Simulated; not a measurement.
A run for the program: U-r2SCAN/cc-pVTZ on NH3 (SMILES N), a point of a bond scan (R = 0.912 Å).

Input:
```yaml
crystal:
  periodic: [false, false, false]
  atoms:
    - {symbol: N, position_ang: [0.00036149, -0.00090697, 0.11164536]}
    - {symbol: H, position_ang: [-0.52697674, -0.66373163, -0.22699347]}
    - {symbol: H, position_ang: [-0.34890627, 0.87822083, -0.25226163]}
    - {symbol: H, position_ang: [0.93194570, -0.13449320, -0.26463585]}
basis:
  gaussian:
    orbitals: cc-pVTZ
hamiltonian:
  xc: {name: r2SCAN}
magnetization: {spin_polarized: true, initial_magnetization: 0}
```

The log:

```
WARN dft: RAYON_NUM_THREADS=2 ignored (pool sized by the plan → 2); use --threads N
Functional definition: r2SCAN
integrals: 0.01 GiB planned
355 factors; their error is unknown
mean field: 0.16 GiB planned
mean field evaluation 1: about -1531.5103 eV, gradient 4.4e1 eV
mean field evaluation 2: about -1524.2385 eV, gradient 5.8e1 eV
mean field evaluation 4: about -1538.4069 eV, gradient 3.9e-1 eV
mean field evaluation 8: about -1538.4012 eV, gradient 1.3e-1 eV
mean field evaluation 16: about -1538.4012 eV, gradient 3.1e-6 eV
mean field -1538.40119565 eV, -56.5352011744 hartree, gradient 3.1e-6 eV, S^2 0.000000; 0 other end points of the search recorded, 0 dependent functions left out
reference -1538.40120290 eV, -56.5352014408 hartree; 5, 5 occupied and 67, 67 virtual orbitals, 355 factors
Total energy: -1538.40120290 eV, -56.5352014408 hartree
```

The calculation finished and met its thresholds.

Cost: around 0.5 core-seconds (rough).
